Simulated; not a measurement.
**Heat of formation of C3H3NO (isoxazole) from total energies**

The species is C3H3NO (8 atoms), meant as a singlet with charge 0. As SMILES, `c1cnoc1`. The shape is that of a PBE0-D4/def2-TZVP optimisation.

```xyz
8

C    -0.4486    0.3239    0.5505
C     0.9304    0.0042    0.5654
N     1.3198   -0.5317   -0.5558
O     0.2018   -0.5824   -1.3504
C    -0.8335   -0.0737   -0.6830
H    -1.0467    0.7719    1.3252
H     1.6525    0.1469    1.3562
H    -1.7757   -0.0591   -1.2080
```

Total energies at RPA@PBE/def2-SVP, 5 core orbitals frozen; the atoms run unrestricted:

| species | state | energy (Eh) |
| --- | --- | --- |
| C3H3NO | singlet | -245.476189 |
| C | triplet | -37.773810 |
| N | quartet | -54.477087 |
| O | triplet | -74.910124 |
| H | doublet | -0.512310 |

Harmonic wavenumbers at PBE0-D4/def2-TZVP, in cm⁻¹: 618, 662, 790, 885, 919, 928, 932, 951, 1052, 1141, 1171, 1261, 1418, 1489, 1622, 3259, 3278, 3304.

Measured heats of formation of the gaseous atoms at 298.15 K, in kJ/mol: C 716.9, N 472.4, O 249.2, H 218.0. Spin-orbit lowering of the atoms at 298 K (mean of the ground term's levels less their thermal mean, from spectra), in kJ/mol: C 0.02, O 0.40. Take 1 Eh = 2625.50 kJ/mol, 1 cm⁻¹ = 0.0119627 kJ/mol, RT = 2.479 kJ/mol.

Problem. What heat of formation follows?

Solution. 
1. Electronic atomisation energy: 3 × (-37.773810) + (-54.477087) + (-74.910124) + 3 × (-0.512310) − (-245.476189) = 1.230618 Eh = 3231.0 kJ/mol.
2. Zero-point energy: half the sum of the wavenumbers, 12840 cm⁻¹ = 153.6 kJ/mol.
3. Thermal vibrational enthalpy, Σ hcν̃/(exp(hcν̃/kT) − 1): 1.9 kJ/mol. Translation, rotation and pV of a non-linear molecule: 4 RT = 9.9 kJ/mol.
4. The 8 free atoms carry 5/2 RT each: 49.6 kJ/mol.
5. Spin-orbit coupling lowers the free atoms by 3 × 0.02 + 0.40 = 0.5 kJ/mol.
6. Atomisation enthalpy at 298 K: 3231.0 − 0.5 − 153.6 − 1.9 − 9.9 + 49.6 = 3114.7 kJ/mol.
7. Sum of the atoms' heats of formation: 3526.3 kJ/mol. Heat of formation: 3526.3 − 3114.7 = +411.6 kJ/mol.

The tabulated value is +78.6 kJ/mol (CRC Handbook of Chemistry and Physics), so this level is off by +333.0 kJ/mol, or 9.7 % of the atomisation enthalpy that the table implies (3447.7 kJ/mol). Anharmonicity and any spin-orbit splitting of the molecule are left out, and cores are frozen in the wave-function part.

Time and hardware: 6 timed runs behind this took 0.08 s to 3.6 min of wall time each (median 0.47 s), on one thread of Intel Xeon 6975P-C (Granite Rapids) or Intel Xeon at 2.3 GHz. Launch command of the longest: `dft run run.yaml --threads 1 --pin off --max-ram 2610MiB --events-out events.jsonl --progress --plain --runs-dir runs`. The hosts were shared, so the times are rough. The program was a development build.
